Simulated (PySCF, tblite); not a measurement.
# C3H5F: changes of charge, part 2 of 2

tblite 0.8.0 and PySCF 2.14.0. Atoms count from 0. The steps go on from the part before.

## (14) Single point (C₃H₅F): wB97X-D3(BJ)/ma-def2-TZVP in acetonitrile

Geometry: PBE0-D3(BJ)/def2-SVP.

The job: settings as JSON, then the geometry in Å.

```
{"job": {"kind": "sp", "xc": "wB97X", "basis": "ma-def2-TZVP", "d3": "d3bj", "grid": 2, "solvent": "acetonitrile"}, "charge": 0, "multiplicity": 1}
C      1.302628     0.338521     0.324512
C      0.325048    -0.069280    -0.482040
C     -1.097596    -0.221181    -0.061147
F     -1.279034     0.099401     1.255903
H      1.095133     0.589448     1.367639
H      2.331070     0.432628    -0.031191
H      0.529768    -0.321831    -1.529346
H     -1.749169     0.427386    -0.676671
H     -1.433234    -1.263171    -0.221198
```

Standard output:

```text
final grid: 72088 points
cycle   1  E = -217.2985761985  dE = -5.819e-04  |g| = 1.675e-02  |ddm| = 1.211e-01
cycle   2  E = -217.2986280685  dE = -5.187e-05  |g| = 1.485e-02  |ddm| = 3.872e-02
cycle   3  E = -217.2986638622  dE = -3.579e-05  |g| = 2.637e-03  |ddm| = 8.614e-03
cycle   4  E = -217.2986675844  dE = -3.722e-06  |g| = 1.102e-03  |ddm| = 8.285e-03
cycle   5  E = -217.2986681146  dE = -5.302e-07  |g| = 2.392e-04  |ddm| = 2.546e-03
cycle   6  E = -217.2986681509  dE = -3.630e-08  |g| = 1.232e-04  |ddm| = 4.769e-04
cycle   7  E = -217.2986681575  dE = -6.608e-09  |g| = 3.281e-05  |ddm| = 2.229e-04
converged SCF energy = -217.2986681575
```

Wall time 9.5 s (1 thread of Arm Neoverse N1, shared host); peak memory 0.63 GiB.

## (15) Single point (C3H5F+ (doublet), [CH2][CH+]CF): wB97X-D3(BJ)/ma-def2-TZVP in acetonitrile

Geometry: PBE0-D3(BJ)/def2-SVP.

The job: settings as JSON, then the geometry in Å.

```
{"job": {"kind": "sp", "xc": "wB97X", "basis": "ma-def2-TZVP", "d3": "d3bj", "grid": 2, "solvent": "acetonitrile"}, "charge": 1, "multiplicity": 2}
C      1.386732     0.202235     0.221386
C      0.228029    -0.142478    -0.502433
C     -1.103791    -0.044278     0.053247
F     -1.156366     0.403820     1.307821
H      1.300364     0.559714     1.254543
H      2.379028     0.118666    -0.234919
H      0.313940    -0.505336    -1.535966
H     -1.730315     0.580644    -0.636807
H     -1.596437    -1.048077    -0.048909
```

Standard output:

```text
final grid: 72088 points
cycle   1  E = -217.0310770973  dE = -1.125e-03  |g| = 1.841e-02  |ddm| = 1.211e-01
cycle   2  E = -217.0311619902  dE = -8.489e-05  |g| = 1.758e-02  |ddm| = 3.068e-02
cycle   3  E = -217.0312547444  dE = -9.275e-05  |g| = 2.392e-03  |ddm| = 8.146e-03
cycle   4  E = -217.0312657103  dE = -1.097e-05  |g| = 1.240e-03  |ddm| = 5.794e-03
cycle   5  E = -217.0312688038  dE = -3.094e-06  |g| = 5.693e-04  |ddm| = 2.020e-03
cycle   6  E = -217.0312702929  dE = -1.489e-06  |g| = 3.108e-04  |ddm| = 1.476e-03
cycle   7  E = -217.0312707267  dE = -4.339e-07  |g| = 7.592e-05  |ddm| = 1.160e-03
cycle   8  E = -217.0312707377  dE = -1.094e-08  |g| = 2.106e-05  |ddm| = 1.839e-04
cycle   9  E = -217.0312707386  dE = -9.675e-10  |g| = 8.312e-06  |ddm| = 6.441e-05
converged SCF energy = -217.0312707386
```

Run time: 17 s. Hardware: 1 thread of Arm Neoverse N1, shared host; peak memory 0.63 GiB.

## (16) Changes of charge: wB97X-D3(BJ)/ma-def2-TZVP

This step combines the energies above: geometries from PBE0-D3(BJ)/def2-SVP, zero-point and thermal terms from PBE0-D3(BJ)/def2-SVP.

The job: settings as JSON, then the geometry in Å.

```
{"job": {"kind": "rx", "dirs": [1], "geom": {"xc": "PBE0", "basis": "def2-SVP", "d3": "d3bj", "grid": 1}, "hess": 1, "level": {"xc": "wB97X", "basis": "ma-def2-TZVP", "d3": "d3bj", "solvents": ["acetonitrile"]}}, "charge": 0, "multiplicity": 1}
C      1.302628     0.338521     0.324512
C      0.325048    -0.069280    -0.482040
C     -1.097596    -0.221181    -0.061147
F     -1.279034     0.099401     1.255903
H      1.095133     0.589448     1.367639
H      2.331070     0.432628    -0.031191
H      0.529768    -0.321831    -1.529346
H     -1.749169     0.427386    -0.676671
H     -1.433234    -1.263171    -0.221198
```

Output (the driver's rows laid out field by field):

```text
ionisation and electron attachment, wB97X-D3(BJ)/ma-def2-TZVP // PBE0-D3(BJ)/def2-SVP

row 1
  change                  oxidation
  charge                  1
  multiplicity            2
  vertical_ev             10.1278
  vertical_s2             0.753
  formula                 C3H5F
  smiles                  [CH2][CH+]CF
  kept                    yes
  pieces                  1
  point_group             Cs
  adiabatic_electronic_ev 9.9599
  adiabatic_ev            9.8613
  free_energy_ev          9.8295
  s2                      0.753
  bonds_moved             0 1 1.331 1.409; 1 2 1.491 1.446; 2 3 1.368 1.333; 2 8 1.106 1.123
  spin_on                 0 C 0.588; 1 C 0.329
  charge_moved            0 C 0.275; 1 C 0.238; 8 H 0.091; 7 H 0.09
  vertical_back_ev        9.6272
  relaxation_parent_ev    0.3326
  relaxation_ion_ev       0.1679
  reorganisation_ev       0.5005
  solution                solvent acetonitrile, absolute_potential_v 7.1459, solvation_parent_kj -13.34, solvation_ion_kj -272.27
```

It took 8.2 min on 1 thread of Arm Neoverse N1, shared host; peak memory 0.63 GiB.

Energy taken up on oxidation, or given off on reduction (eV; adiabatic with zero-point energy):

```tsv
change	product	vertical	adiabatic	free energy	reorganisation	⟨S²⟩
oxidation (multiplicity 2)	[CH2][CH+]CF	10.13	9.86	9.83	0.50	0.75
```

On oxidation to multiplicity 2 charge changes most on C0 (+0.28 e), C1 (+0.24 e), H8 (+0.09 e); the spin sits on C0 (0.59), C1 (0.33); the bond C0–C1 goes from 1.331 to 1.409 Å; the absolute potential is 7.15 V in acetonitrile.

## (17) Single point (C3H5F): B97-2/ma-def2-SVP

Geometry: PBE0-D3(BJ)/def2-SVP.

The job: settings as JSON, then the geometry in Å.

```
{"job": {"kind": "sp", "xc": "B97-2", "basis": "ma-def2-SVP", "grid": 2}, "charge": 0, "multiplicity": 1}
C      1.302628     0.338521     0.324512
C      0.325048    -0.069280    -0.482040
C     -1.097596    -0.221181    -0.061147
F     -1.279034     0.099401     1.255903
H      1.095133     0.589448     1.367639
H      2.331070     0.432628    -0.031191
H      0.529768    -0.321831    -1.529346
H     -1.749169     0.427386    -0.676671
H     -1.433234    -1.263171    -0.221198
```

Standard output:

```text
coarse grid: 7448 points
cycle   1  E = -216.8475218572  dE =  2.647e-01  |g| = 4.508e-01  |ddm| = 3.073e+00
cycle   2  E = -216.8113985182  dE =  3.612e-02  |g| = 6.460e-01  |ddm| = 9.565e-01
cycle   3  E = -216.8873402090  dE = -7.594e-02  |g| = 7.039e-02  |ddm| = 5.607e-01
cycle   4  E = -216.8882830214  dE = -9.428e-04  |g| = 3.006e-02  |ddm| = 8.693e-02
cycle   5  E = -216.8885039907  dE = -2.210e-04  |g| = 8.609e-03  |ddm| = 3.262e-02
cycle   6  E = -216.8885207448  dE = -1.675e-05  |g| = 2.636e-03  |ddm| = 9.429e-03
cycle   7  E = -216.8885225074  dE = -1.763e-06  |g| = 1.425e-04  |ddm| = 2.779e-03
final grid: 72088 points
cycle   8  E = -216.9131058202  dE = -1.376e-05  |g| = 5.852e-03  |ddm| = 2.460e-02
cycle   9  E = -216.9130998055  dE =  6.015e-06  |g| = 8.476e-03  |ddm| = 1.042e-02
cycle  10  E = -216.9131112159  dE = -1.141e-05  |g| = 3.808e-04  |ddm| = 6.014e-03
cycle  11  E = -216.9131112459  dE = -2.997e-08  |g| = 1.806e-04  |ddm| = 5.466e-04
cycle  12  E = -216.9131112537  dE = -7.801e-09  |g| = 5.692e-05  |ddm| = 1.929e-04
converged SCF energy = -216.9131112537
```

Wall time 3.4 s (1 thread of Arm Neoverse N1, shared host); peak memory 0.47 GiB.

## (18) Single point (C₃H₅F+ (doublet)): B97-2/ma-def2-SVP

Geometry: PBE0-D3(BJ)/def2-SVP, that of another charge or spin state.

Settings changed since step 17:

```diff
@@ -1,2 +1,2 @@
-{"job": {"kind": "sp", "xc": "B97-2", "basis": "ma-def2-SVP", "grid": 2}, "charge": 0, "multiplicity": 1}
+{"job": {"kind": "sp", "xc": "B97-2", "basis": "ma-def2-SVP", "grid": 2}, "charge": 1, "multiplicity": 2}
 C      1.302628     0.338521     0.324512
```

Standard output:

```text
final grid: 72088 points
cycle   1  E = -216.4394693634  dE =  5.789e-02  |g| = 4.164e-01  |ddm| = 7.642e-01
cycle   2  E = -216.3543217101  dE =  8.515e-02  |g| = 6.049e-01  |ddm| = 1.018e+00
cycle   3  E = -216.5404741019  dE = -1.862e-01  |g| = 6.886e-02  |ddm| = 5.700e-01
cycle   4  E = -216.5427973095  dE = -2.323e-03  |g| = 4.200e-02  |ddm| = 9.122e-02
cycle   5  E = -216.5434273172  dE = -6.300e-04  |g| = 9.725e-03  |ddm| = 3.840e-02
cycle   6  E = -216.5434872659  dE = -5.995e-05  |g| = 3.903e-03  |ddm| = 1.318e-02
cycle   7  E = -216.5435005857  dE = -1.332e-05  |g| = 1.472e-03  |ddm| = 7.854e-03
cycle   8  E = -216.5435021979  dE = -1.612e-06  |g| = 2.065e-04  |ddm| = 3.271e-03
cycle   9  E = -216.5435022265  dE = -2.861e-08  |g| = 1.268e-04  |ddm| = 3.886e-04
cycle  10  E = -216.5435022359  dE = -9.419e-09  |g| = 3.446e-05  |ddm| = 1.697e-04
converged SCF energy = -216.5435022359
```

Run time: 7.7 s. Hardware: 1 thread of Arm Neoverse N1, shared host; peak memory 0.48 GiB.

## (19) Single point (C₃H₅F): B97-2/ma-def2-SVP

Geometry: PBE0-D3(BJ)/def2-SVP, that of another charge or spin state.

The job: settings as JSON, then the geometry in Å.

```
{"job": {"kind": "sp", "xc": "B97-2", "basis": "ma-def2-SVP", "grid": 2}, "charge": 0, "multiplicity": 1}
C      1.386732     0.202235     0.221386
C      0.228029    -0.142478    -0.502433
C     -1.103791    -0.044278     0.053247
F     -1.156366     0.403820     1.307821
H      1.300364     0.559714     1.254543
H      2.379028     0.118666    -0.234919
H      0.313940    -0.505336    -1.535966
H     -1.730315     0.580644    -0.636807
H     -1.596437    -1.048077    -0.048909
```

Standard output:

```text
coarse grid: 7448 points
cycle   1  E = -216.8465319785  dE =  2.502e-01  |g| = 4.189e-01  |ddm| = 3.044e+00
cycle   2  E = -216.8155121954  dE =  3.102e-02  |g| = 5.947e-01  |ddm| = 9.044e-01
cycle   3  E = -216.8799144172  dE = -6.440e-02  |g| = 7.881e-02  |ddm| = 5.380e-01
cycle   4  E = -216.8811078643  dE = -1.193e-03  |g| = 3.836e-02  |ddm| = 1.000e-01
cycle   5  E = -216.8814819401  dE = -3.741e-04  |g| = 9.768e-03  |ddm| = 3.934e-02
cycle   6  E = -216.8815047868  dE = -2.285e-05  |g| = 2.456e-03  |ddm| = 1.074e-02
cycle   7  E = -216.8815063145  dE = -1.528e-06  |g| = 8.440e-05  |ddm| = 2.694e-03
final grid: 72088 points
cycle   8  E = -216.9034471635  dE = -1.195e-05  |g| = 7.335e-03  |ddm| = 2.942e-02
cycle   9  E = -216.9034378358  dE =  9.328e-06  |g| = 1.057e-02  |ddm| = 1.251e-02
cycle  10  E = -216.9034555184  dE = -1.768e-05  |g| = 5.363e-04  |ddm| = 7.591e-03
cycle  11  E = -216.9034555911  dE = -7.265e-08  |g| = 1.655e-04  |ddm| = 6.482e-04
cycle  12  E = -216.9034555979  dE = -6.828e-09  |g| = 4.923e-05  |ddm| = 1.771e-04
converged SCF energy = -216.9034555979
```

Wall time 3.4 s (1 thread of Arm Neoverse N1, shared host); peak memory 0.47 GiB.

## (20) Single point (C₃H₅F+ (doublet), [CH2][CH+]CF): B97-2/ma-def2-SVP

Geometry: PBE0-D3(BJ)/def2-SVP.

Settings changed since step 19:

```diff
@@ -1,2 +1,2 @@
-{"job": {"kind": "sp", "xc": "B97-2", "basis": "ma-def2-SVP", "grid": 2}, "charge": 0, "multiplicity": 1}
+{"job": {"kind": "sp", "xc": "B97-2", "basis": "ma-def2-SVP", "grid": 2}, "charge": 1, "multiplicity": 2}
 C      1.386732     0.202235     0.221386
```

Standard output:

```text
final grid: 72088 points
cycle   1  E = -216.4821413942  dE =  2.620e-02  |g| = 3.380e-01  |ddm| = 6.890e-01
cycle   2  E = -216.4441151302  dE =  3.803e-02  |g| = 4.438e-01  |ddm| = 8.114e-01
cycle   3  E = -216.5502621129  dE = -1.061e-01  |g| = 4.340e-02  |ddm| = 4.515e-01
cycle   4  E = -216.5510224745  dE = -7.604e-04  |g| = 2.648e-02  |ddm| = 5.535e-02
cycle   5  E = -216.5512784868  dE = -2.560e-04  |g| = 5.850e-03  |ddm| = 2.605e-02
cycle   6  E = -216.5513001938  dE = -2.171e-05  |g| = 2.053e-03  |ddm| = 7.898e-03
cycle   7  E = -216.5513047244  dE = -4.531e-06  |g| = 7.121e-04  |ddm| = 4.470e-03
cycle   8  E = -216.5513051696  dE = -4.452e-07  |g| = 1.942e-04  |ddm| = 1.670e-03
cycle   9  E = -216.5513051920  dE = -2.241e-08  |g| = 9.722e-05  |ddm| = 3.459e-04
cycle  10  E = -216.5513051976  dE = -5.559e-09  |g| = 1.768e-05  |ddm| = 1.120e-04
converged SCF energy = -216.5513051976
```

Wall time 7.5 s (1 thread of Arm Neoverse N1, shared host); peak memory 0.48 GiB.

## (21) Changes of charge: B97-2/ma-def2-SVP

This step combines the energies above: geometries from PBE0-D3(BJ)/def2-SVP, zero-point and thermal terms from PBE0-D3(BJ)/def2-SVP.

The job: settings as JSON, then the geometry in Å.

```
{"job": {"kind": "rx", "dirs": [1], "geom": {"xc": "PBE0", "basis": "def2-SVP", "d3": "d3bj", "grid": 1}, "hess": 1, "level": {"xc": "B97-2", "basis": "ma-def2-SVP"}}, "charge": 0, "multiplicity": 1}
C      1.302628     0.338521     0.324512
C      0.325048    -0.069280    -0.482040
C     -1.097596    -0.221181    -0.061147
F     -1.279034     0.099401     1.255903
H      1.095133     0.589448     1.367639
H      2.331070     0.432628    -0.031191
H      0.529768    -0.321831    -1.529346
H     -1.749169     0.427386    -0.676671
H     -1.433234    -1.263171    -0.221198
```

Output (the driver's rows laid out field by field):

```text
ionisation and electron attachment, B97-2/ma-def2-SVP // PBE0-D3(BJ)/def2-SVP

row 1
  change                  oxidation
  charge                  1
  multiplicity            2
  vertical_ev             10.0576
  vertical_s2             0.752
  formula                 C3H5F
  smiles                  [CH2][CH+]CF
  kept                    yes
  pieces                  1
  point_group             Cs
  adiabatic_electronic_ev 9.8452
  adiabatic_ev            9.7467
  free_energy_ev          9.7149
  s2                      0.752
  bonds_moved             0 1 1.331 1.409; 1 2 1.491 1.446; 2 3 1.368 1.333; 2 8 1.106 1.123
  spin_on                 0 C 0.575; 1 C 0.314
  charge_moved            0 C 0.273; 1 C 0.219; 8 H 0.098; 7 H 0.097
  vertical_back_ev        9.5825
  relaxation_parent_ev    0.2627
  relaxation_ion_ev       0.2123
  reorganisation_ev       0.475
```

It took 22 s on 1 thread of Arm Neoverse N1, shared host; peak memory 0.48 GiB.

Energy taken up on oxidation, or given off on reduction (eV; adiabatic with zero-point energy):

```tsv
change	product	vertical	adiabatic	free energy	reorganisation	⟨S²⟩
oxidation (multiplicity 2)	[CH2][CH+]CF	10.06	9.75	9.71	0.47	0.75
```

On oxidation to multiplicity 2 charge changes most on C0 (+0.27 e), C1 (+0.22 e), H8 (+0.10 e); the spin sits on C0 (0.57), C1 (0.31); the bond C0–C1 goes from 1.331 to 1.409 Å.

## (22) What came out

This closing draws on all 2 parts.

| quantity | value |
| --- | --- |
| strongest single infrared mode (GFN2-xTB) | 993 cm⁻¹, 46 km/mol |
| zero-point energy (GFN2-xTB) | 44.2 kcal/mol |
| point group | Cs |
| rotational constants (main isotopes) | 17.41, 6.05, 4.62 GHz |
| ionisation energy (wB97X-D3(BJ)/ma-def2-TZVP) | vertical 10.13 eV, adiabatic 9.86 eV |
| ionisation energy (B97-2/ma-def2-SVP) | vertical 10.06 eV, adiabatic 9.75 eV |

In words: No mode is imaginary among the 21: a minimum at this level. The strongest single mode, at 993 cm⁻¹, has its largest shares on H5, F3, C2 and H4 (the list is cut at 4 atoms). Unscaled tight-binding wavenumbers are off by several per cent, some by more. Its intensities can rank the bands wrongly. Relaxing lowered the energy by 0.033 eV in 3 steps; the close pair that moved most is C0–H5, from 1.076 to 1.092 Å (PBE0/def2-SVP). At wB97X-D3(BJ)/ma-def2-TZVP, relaxation with the zero-point term after oxidation moves the energy taken up from 10.13 eV (vertical) to 9.86 eV (adiabatic, with zero-point energy).
